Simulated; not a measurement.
**CCl (charge -1): test of scalar relativity from a Python script**

The task is a test of scalar relativity, for CCl (charge -1).

Program: an electronic-structure code through its Python package. The levels of theory stand in the script. These are calculated values, not measurements.

### 1 The structure

Bond lengths: C1–Cl2 1.780 Å.

The script holds or builds the structure itself.

### 2 Script

Input file x2c_ccl.py:

```python
"""CCl(-) with and without the spin-free two-component Hamiltonian."""

import dft
import numpy as np

config = {
    "functional": "HF",
    "net_charge": -1,
}


def main() -> None:
    molecule = (
        dft.Crystal.molecule()
        .atom("C", [0.0, 0.0, 0.0])
        .atom("Cl", [0.0, 0.0, 1.78])
    )

    calculation = (
        molecule.calculation()
        .functional(config["functional"])
        .charge(config["net_charge"])  # electrons removed from the neutral system
        .spin("collinear", total=2)  # spin-polarised run
        .forces()  # minus the gradient of the free energy
    )
    # a set contracted for a scalar-relativistic Hamiltonian goes with the relativistic run
    sets = {"none": "cc-pVTZ", "scalar": "cc-pVTZ-DK"}
    found = {kind: calculation.basis(gaussian=basis).pseudopotentials(relativity=kind).run(threads=1, pin="off").report for kind, basis in sets.items()}
    for kind, each in found.items():
        dipole = 4.803205 * np.linalg.norm(each["charge_distribution"]["dipole_moment_e_ang"])
        print(f"{kind:7s} E = {each['free_energy_ev']:.4f} eV  dipole {dipole:.3f} D  largest force component {np.abs(each['forces_ev_ang']).max():.4f} eV/A")
    print(f"relativity lowers the total energy by {found['none']['free_energy_ev'] - found['scalar']['free_energy_ev']:.3f} eV")


if __name__ == "__main__":
    main()
```

### 3 What the engine is handed

The engine receives this input (first run):

```yaml
crystal:
  periodic: [false, false, false]
  atoms:
    - { symbol: C, position_ang: [0.0, 0.0, 0.0] }
    - { symbol: Cl, position_ang: [0.0, 0.0, 1.78] }
basis:
  gaussian:
    orbitals: cc-pVTZ
hamiltonian:
  xc: hf
  pseudopotentials:
    relativity: none
magnetization:
  spin_polarized: true
  initial_magnetization: 2.0
total_charge: -1.0
output:
  forces: true
```

### 4 The run

Launch:

```bash
$ python x2c_ccl.py
```

The program printed:

```text
none    E = -13531.7263 eV  dipole 3.611 D  largest force component 1.9521 eV/A
scalar  E = -13570.4638 eV  dipole 3.610 D  largest force component 1.9569 eV/A
relativity lowers the total energy by 38.738 eV
```

It took 2 s on 1 thread of Arm Neoverse N1, shared host; peak memory 0.16 GiB.

### 5 What changed from run to run

The engine's inputs for the other runs:

Run 2, against run 1:

```diff
@@ -8 +8 @@
-    orbitals: cc-pVTZ
+    orbitals: cc-pVTZ-DK
@@ -12 +12 @@
-    relativity: none
+    relativity: scalar
```

### 6 What each run gave

The 2 runs, in the order started:

| run | basis | relativity | energy (eV) | <S²> | SCF cycles | CPU time (s) |
| --- | --- | --- | --- | --- | --- | --- |
| 1 | cc-pVTZ | none | -13531.7263 | 2.03 | 17 | 0.68 |
| 2 | cc-pVTZ-DK | scalar | -13570.4638 | 2.03 | 17 | 0.73 |

### 7 Outcome

| quantity | value |
| --- | --- |
| relativistic lowering of the total energy | 38.738 eV |
| runs compared | 2 |

What this shows: Both runs converged. Notes:
- The geometry is a force-field or estimated start, not a minimum of this method. The basis set changes with the Hamiltonian (a set recontracted for scalar relativity), and most of the change in the total lies in the cores.
- The species is open-shell (spin multiplicity 3).
- An ion's dipole depends on the origin; the program takes it about the centre of nuclear charge.
- The spin state was assumed, and another may lie lower.
- Anions want diffuse functions, which this basis lacks. The dipole of an ion depends on the origin.
